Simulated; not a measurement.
Debugging a composite energy at a relaxed geometry of ClH3Si, SMILES [SiH3]Cl (unnamed code's Python interface).

`composite_clh3si.py`:
```python
# -*- coding: utf-8 -*-
"""Relax ClH3Si cheaply, then refine its energy."""

import itertools
import warnings

import dft as az
from ase.data import atomic_numbers, covalent_radii
import numpy as np

warnings.simplefilter("ignore", az.DeckWarning)

clh3si = (
    az.Crystal.molecule()
    .atom("Si", [-0.0867, -0.0162, -0.0127])
    .atom("Cl", [1.8105, -0.508, 0.296])
    .atom("H", [-0.977, -0.4808, 1.0971])
    .atom("H", [-0.4995, -0.572, -1.3084])
    .atom("H", [-0.1975, 1.5034, -0.1135])
)

base = clh3si.calculation()
base = base.basis(gaussian="def2-SVP")
base = base.functional("PBE0")
base = base.charge(-1)
symbols = [site.symbol for site in clh3si.cartesian_sites]
start = np.array([site.position_ang for site in clh3si.cartesian_sites], dtype=float)
summary = base.relax(force_tolerance=0.01, max_steps=30).run(threads=1).report
end = np.array(summary["positions_ang"])
# pairs closer than 1.2 times the sum of covalent radii, before or after
radius = [covalent_radii[atomic_numbers[s]] for s in symbols]
span = lambda where, i, j: np.linalg.norm(where[i] - where[j])
bonded = [(i, j) for i, j in itertools.combinations(range(len(symbols)), 2) if min(span(start, i, j), span(end, i, j)) < 1.2 * (radius[i] + radius[j])]
print("pair        before    after (A)")
for i, j in bonded:
    print(f"{symbols[i]}{i}-{symbols[j]}{j}".ljust(10), f"{span(start, i, j):8.4f} {span(end, i, j):8.4f}")

minimum = az.Crystal.molecule()
for symbol, place in zip(symbols, end):
    minimum = minimum.atom(symbol, place.tolist())
at_minimum = minimum.calculation().charge(-1)
# MP2 extrapolated to the basis limit, plus the small-basis difference CCSD(T) - MP2
level = lambda method, basis: at_minimum.basis(gaussian=basis).correlation(method).run(threads=1).report
small, large, cluster = level("mp2", "cc-pVDZ"), level("mp2", "cc-pVTZ"), level("ccsd_t", "cc-pVDZ")
corr = lambda each: (each["free_energy_ev"] - each["reference_energy_ev"]) / 27.211386246
mp2_limit = (27 * corr(large) - 8 * corr(small)) / 19
pieces = {"HF / cc-pVTZ": large["reference_energy_ev"] / 27.211386246, "MP2 correlation, DZ-TZ limit": mp2_limit, "CCSD(T) - MP2 / cc-pVDZ": corr(cluster) - corr(small)}
for name, value in pieces.items():
    print(f"{name:32s} {value:14.6f} Ha")
print(f"{'sum':32s} {sum(pieces.values()):14.6f} Ha")
print("T1 diagnostic", round(cluster["correlation"]["coupled_cluster"]["t1_diagnostic"], 4))
```

```console
$ python composite_clh3si.py
pair        before    after (A)
Si0-Cl1      1.9841   2.5529
Si0-H2       1.4967   1.5069
Si0-H3       1.4691   1.5069
Si0-H4       1.5270   1.5069
HF / cc-pVTZ                        -750.206013 Ha
MP2 correlation, DZ-TZ limit          -0.367321 Ha
CCSD(T) - MP2 / cc-pVDZ               -0.042231 Ha
sum                                 -750.615565 Ha
T1 diagnostic 0.0144
```

No error stopped it. What is wrong with the input all the same?

The fault: the net charge is wrong for this system. The cap on steps that the faulty run carried goes too. Mended:

```diff
--- before
+++ after
@@ -24,6 +24,5 @@
 base = base.functional("PBE0")
-base = base.charge(-1)
 symbols = [site.symbol for site in clh3si.cartesian_sites]
 start = np.array([site.position_ang for site in clh3si.cartesian_sites], dtype=float)
-summary = base.relax(force_tolerance=0.01, max_steps=30).run(threads=1).report
+summary = base.relax(force_tolerance=0.01).run(threads=1).report
 end = np.array(summary["positions_ang"])
@@ -40,3 +39,3 @@
     minimum = minimum.atom(symbol, place.tolist())
-at_minimum = minimum.calculation().charge(-1)
+at_minimum = minimum.calculation()
 # MP2 extrapolated to the basis limit, plus the small-basis difference CCSD(T) - MP2
```

After the fix:

```console
$ python composite_clh3si.py
pair        before    after (A)
Si0-Cl1      1.9841   2.0680
Si0-H2       1.4967   1.4890
Si0-H3       1.4691   1.4890
Si0-H4       1.5270   1.4890
HF / cc-pVTZ                        -750.257774 Ha
MP2 correlation, DZ-TZ limit          -0.352368 Ha
CCSD(T) - MP2 / cc-pVDZ               -0.040360 Ha
sum                                 -750.650502 Ha
T1 diagnostic 0.0086
```

What to keep in mind:
- Total energies depend on the basis set; only differences at equal settings carry meaning.
- The sum leaves out core correlation, relativity, the Hartree-Fock basis error and zero-point energy; a DZ-TZ extrapolation is rough.
- Inner cores stay frozen, so this is valence correlation.
- For Al to Cl the sets with a tight d function, cc-pV(X+d)Z, are usual.
- An extrapolation from small basis sets is rough.
- The whole script took 8.4 s on 1 thread of Arm Neoverse V2, with other jobs on the host, peak memory 0.22 GiB.
